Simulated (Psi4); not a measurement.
**SVWN5/def2-TZVP run of CH3BO (Borane carbonyl)**

What is the vertical singlet–triplet gap of CH3BO (Borane carbonyl) at SVWN5/def2-TZVP? The job is set up through a Python script.

The results are computed with Psi4 1.11.

3 further runs of the same task are left out: 2 that didn't finish, 1 set aside as unsound or not needed. Runs told in other sessions of the task aren't counted.

### Step 1. The system as given

The species is CH3BO (6 atoms), meant as a singlet with charge 0. SMILES: `[BH3-]C#[O+]`. The coordinates come from a PBE0-D4/def2-TZVP relaxation.

Bond lengths: B1–C2 1.512 Å, C2–O3 1.127 Å, B1–H4 1.209 Å, B1–H5 1.209 Å, B1–H6 1.209 Å. Angles: B1–C2–O3 179.9°, C2–B1–H4 104.6°, C2–B1–H5 104.5°, C2–B1–H6 104.5°, H4–B1–H5 113.9°, H4–B1–H6 113.9°, H5–B1–H6 113.9°.

### Step 2. The energy at SVWN5/def2-TZVP

ch3bo.xyz reads:

```xyz
6
CH3BO
B     -0.275160     0.419730    -0.199910
C      0.494180    -0.755680     0.359250
O      1.068320    -1.631140     0.776320
H     -1.437140     0.121710    -0.050320
H      0.069540     0.485120    -1.356800
H      0.080260     1.360240     0.471460
```

ch3bo.py reads:

```python
import psi4

psi4.set_memory('2200 MB')
psi4.set_num_threads(1)
psi4.set_output_file('ch3bo.out', False)

with open('ch3bo.xyz') as f:
    atoms = ''.join(f.readlines()[2:])
molecule = psi4.geometry('0 1\n' + atoms + 'symmetry c1\nno_reorient\nno_com')

options = {'basis': 'def2-TZVP', 'puream': True, 'e_convergence': 1e-09, 'd_convergence': 1e-08, 'scf_type': 'pk', 'dft_radial_points': 99, 'dft_spherical_points': 590}
psi4.set_options(options)

e, wfn = psi4.energy("scf", dft_functional={"name": "SVWN5", "x_functionals": {"LDA_X": {}}, "c_functionals": {"LDA_C_VWN": {}}}, return_wfn=True)
print('E =', round(e, 9))
for k, v in sorted(psi4.core.scalar_variables().items()):
    print(f'{k:45s} {v:18.10f}')
```

Launch:

```
python ch3bo.py
```

ch3bo.out:

```text
[...]
  Running in c1 symmetry.
[...]
  Nuclear repulsion =   56.830250486033535
[...]
  Multiplicity = 1
[...]
  Nalpha       = 11
  Nbeta        = 11
[...]
    Number of basis functions: 111
[...]
   @RKS iter   1:  -138.52089526191591   -2.34806e-01   6.56082e-03 DIIS/ADIIS
[...]
   @RKS iter  11:  -138.83059014452317   -4.09273e-12   9.93814e-09 DIIS
[...]
    Orbital Energies [Eh]
    ---------------------
    Doubly Occupied:
       1A    -18.731732     2A     -9.939130     3A     -6.391293
       4A     -1.095127     5A     -0.592518     6A     -0.506148
       7A     -0.468185     8A     -0.468184     9A     -0.358549
      10A     -0.307641    11A     -0.307633
[...]
  @RKS Final Energy:  -138.83059014452317
   => Energetics <=
    Nuclear Repulsion Energy =             56.8302504860335347
    One-Electron Energy =                -300.8039757894062518
    Two-Electron Energy =                 122.9715195559486318
    DFT Exchange-Correlation Energy =     -17.8283843970990894
    Empirical Dispersion Energy =           0.0000000000000000
    VV10 Nonlocal Energy =                  0.0000000000000000
    Total Energy =                       -138.8305901445231711
[...]
 Multipole Moments:
 ------------------------------------------------------------------------------------
     Multipole            Electronic (a.u.)      Nuclear  (a.u.)        Total (a.u.)
 ------------------------------------------------------------------------------------
 L = 1.  Multiply by 2.5417464519 to convert [e a0] to [Debye]
 Dipole X            :        -16.5027125           16.7212416            0.2185291
 Dipole Y            :         25.2103201          -25.5443351           -0.3340150
 Dipole Z            :        -11.9936986           12.1525453            0.1588467
 Magnitude           :                                                    0.4295967
[...]
```

Standard output:

```text
E = -138.830590145
CURRENT ENERGY                                   -138.8305901445
CURRENT REFERENCE ENERGY                         -138.8305901445
DD SOLVATION ENERGY                                 0.0000000000
DFT FUNCTIONAL TOTAL ENERGY                      -138.8305901445
DFT TOTAL ENERGY                                 -138.8305901445
DFT VV10 ENERGY                                     0.0000000000
DFT XC ENERGY                                     -17.8283843971
GRID ELECTRONS ALPHA                               10.9999999909
GRID ELECTRONS BETA                                10.9999999909
GRID ELECTRONS TOTAL                               21.9999999818
NUCLEAR REPULSION ENERGY                           56.8302504860
ONE-ELECTRON ENERGY                              -300.8039757894
PCM POLARIZATION ENERGY                             0.0000000000
PE ENERGY                                           0.0000000000
SCF ITERATION ENERGY                             -138.8305901445
SCF ITERATIONS                                     11.0000000000
SCF TOTAL ENERGY                                 -138.8305901445
TWO-ELECTRON ENERGY                               122.9715195559
XC GRID RADIAL POINTS                              99.0000000000
XC GRID SPHERICAL POINTS                          590.0000000000
XC GRID TOTAL POINTS                           336729.0000000000
```

Run time: 8.1 s. Hardware: 1 thread of Intel Xeon 6975P-C (Granite Rapids), shared host; peak memory 0.75 GiB.

### Step 3. The triplet

ch3bo.xyz is that of step 2.

calc.py reads:

```python
import psi4

psi4.set_memory(2200000000)
psi4.set_num_threads(1)
psi4.core.set_output_file('output.dat', False)

with open('ch3bo.xyz') as f:
    atoms = ''.join(f.readlines()[2:])
m = psi4.geometry('0 3\n' + atoms + 'symmetry c1')

psi4.set_options({
    'basis': 'def2-TZVP',
    'reference': 'uks',
    'puream': True,
    'e_convergence': 1e-09,
    'd_convergence': 1e-08,
    'scf_type': 'pk',
    'dft_radial_points': 99,
    'dft_spherical_points': 590,
    'maxiter': 100,
})

E, wfn = psi4.energy('scf', dft_functional={"name": "SVWN5", "x_functionals": {"LDA_X": {}}, "c_functionals": {"LDA_C_VWN": {}}}, molecule=m, return_wfn=True)
print(f'scf energy: {E:.10f} Eh')
for k, v in sorted(psi4.core.scalar_variables().items()):
    print(f'{k:45s} {v:18.10f}')
```

Launch:

```
python calc.py
```

output.dat:

```text
[...]
  Running in c1 symmetry.
[...]
  Nuclear repulsion =   56.830250486033535
[...]
  Multiplicity = 3
[...]
  Nalpha       = 12
  Nbeta        = 10
[...]
    Number of basis functions: 111
[...]
   @UKS iter   1:  -138.30827270417012   -2.21832e-02   6.39800e-03 DIIS/ADIIS
[...]
   @UKS iter  31:  -138.60137266755339   -1.93268e-12   2.38928e-09 DIIS
[...]
   @S^2 Observed:                2.002812046E+00
[...]
    Orbital Energies [Eh]
    ---------------------
    Alpha Occupied:
       1A    -18.672691     2A     -9.839620     3A     -6.448690
       4A     -1.043376     5A     -0.593541     6A     -0.473584
       7A     -0.435325     8A     -0.425341     9A     -0.391388
      10A     -0.364889    11A     -0.339813    12A     -0.076228
    Alpha Virtual:
      13A     -0.064670    14A      0.006517    15A      0.049524
      16A      0.066528    17A      0.066959    18A      0.090071
      19A      0.098324    20A      0.106314    21A      0.210372
      22A      0.215506    23A      0.220532    24A      0.236212
      25A      0.302381    26A      0.376450    27A      0.381196
[...]
  @UKS Final Energy:  -138.60137266755339
   => Energetics <=
    Nuclear Repulsion Energy =             56.8302504860335347
    One-Electron Energy =                -301.0986416352076276
    Two-Electron Energy =                 123.5292039788738236
    DFT Exchange-Correlation Energy =     -17.8621854972531224
    Empirical Dispersion Energy =           0.0000000000000000
    VV10 Nonlocal Energy =                  0.0000000000000000
    Total Energy =                       -138.6013726675533917
  UHF NO Occupations:
  HONO-2 :   10  A 1.9992156
  HONO-1 :   11  A 1.0000000
[...]
 Multipole Moments:
 ------------------------------------------------------------------------------------
     Multipole            Electronic (a.u.)      Nuclear  (a.u.)        Total (a.u.)
 ------------------------------------------------------------------------------------
 L = 1.  Multiply by 2.5417464519 to convert [e a0] to [Debye]
 Dipole X            :          1.5304622           -1.7680871           -0.2376249
 Dipole Y            :         -2.2612346            2.7021024            0.4408678
 Dipole Z            :          0.9169803           -1.2851222           -0.3681419
 Magnitude           :                                                    0.6215774
[...]
```

Standard output:

```text
scf energy: -138.6013726676 Eh
CURRENT ENERGY                                   -138.6013726676
CURRENT REFERENCE ENERGY                         -138.6013726676
DD SOLVATION ENERGY                                 0.0000000000
DFT FUNCTIONAL TOTAL ENERGY                      -138.6013726676
DFT TOTAL ENERGY                                 -138.6013726676
DFT VV10 ENERGY                                     0.0000000000
DFT XC ENERGY                                     -17.8621854973
GRID ELECTRONS ALPHA                               12.0000000553
GRID ELECTRONS BETA                                10.0000000025
GRID ELECTRONS TOTAL                               22.0000000578
NUCLEAR REPULSION ENERGY                           56.8302504860
ONE-ELECTRON ENERGY                              -301.0986416352
PCM POLARIZATION ENERGY                             0.0000000000
PE ENERGY                                           0.0000000000
SCF ITERATION ENERGY                             -138.6013726676
SCF ITERATIONS                                     31.0000000000
SCF TOTAL ENERGY                                 -138.6013726676
TWO-ELECTRON ENERGY                               123.5292039789
XC GRID RADIAL POINTS                              99.0000000000
XC GRID SPHERICAL POINTS                          590.0000000000
XC GRID TOTAL POINTS                           336728.0000000000
```

Run time: 28 s. Hardware: 1 thread of Intel Xeon 6975P-C (Granite Rapids), shared host; peak memory 0.75 GiB.

### Step 4. What came out

Level: SVWN5/def2-TZVP.

```
                                        quantity          value
                           singlet: total energy  -138.83059 Eh
                          singlet: dipole moment         1.09 D
                            singlet: HOMO energy       -8.37 eV
                            singlet: LUMO energy       -2.59 eV
                          singlet: HOMO–LUMO gap        5.78 eV
                           triplet: total energy  -138.60137 Eh
                          triplet: dipole moment         1.58 D
     triplet: HOMO energy (highest over α and β)       -2.07 eV
                                   triplet: ⟨S²⟩          2.003
vertical energy of the triplet above the singlet       6.237 eV
```

What this shows: At this shape the triplet lies 6.24 eV (602 kJ/mol) above the singlet.
